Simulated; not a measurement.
A run for the program: U-wB97X-V/cc-pV(T+d)Z on CH4S (SMILES CS), a point of a bond scan (R = 4.922 Å). Files ending in .json are basis or fitting sets from the Basis Set Exchange.

Input:
```yaml
crystal:
  periodic: [false, false, false]
  atoms:
    - {symbol: C, position_ang: [-1.06958226, -0.43495700, 0.07830718]}
    - {symbol: S, position_ang: [3.39804270, 1.60009526, -0.27989769]}
    - {symbol: H, position_ang: [-1.21399815, -0.90357290, 1.04944709]}
    - {symbol: H, position_ang: [-1.78307393, 0.38050653, -0.02709364]}
    - {symbol: H, position_ang: [-1.24092581, -1.15563918, -0.71845383]}
    - {symbol: H, position_ang: [4.10694209, 0.46951974, -0.12949844]}
basis:
  gaussian:
    orbitals: cc-pV_T+d_Z.json
hamiltonian:
  xc: {name: wB97X-V}
magnetization: {spin_polarized: true, initial_magnetization: 0}
```

It printed:

```
WARN dft: RAYON_NUM_THREADS=2 ignored (pool sized by the plan → 2); use --threads N
Functional definition: wB97X-V
integrals: 0.04 GiB planned
705 factors; their error is unknown
integrals: 0.07 GiB planned
168 factors; integrals over basis functions are off by at most 3.9e-5 eV
mean field: 0.54 GiB planned
mean field evaluation 1: about -11926.7178 eV, gradient 1.6e1 eV
mean field evaluation 2: about -11914.8411 eV, gradient 4.1e1 eV
mean field evaluation 4: about -11929.6104 eV, gradient 6.3e0 eV
mean field evaluation 8: about -11929.8916 eV, gradient 1.6e-1 eV
mean field evaluation 16: about -11929.8917 eV, gradient 5.2e-5 eV
mean field evaluation 32: about -11932.7581 eV, gradient 3.1e-6 eV
mean field evaluation 64: about -11932.7466 eV, gradient 5.2e-1 eV
mean field -11932.75810372 eV, -438.5207719976 hartree, gradient 1.7e-6 eV, S^2 1.004901; 6 other end points of the search recorded, 0 dependent functions left out
reference -11932.75810207 eV, -438.5207719371 hartree; 13, 13 occupied and 112, 112 virtual orbitals, 705 factors
Total energy: -11932.75810207 eV, -438.5207719371 hartree
```

The calculation finished and met its thresholds. Its determinant has ⟨S²⟩ = 1.00, a mixture of spin states.

Cost: about 40 core-seconds (a rough figure).
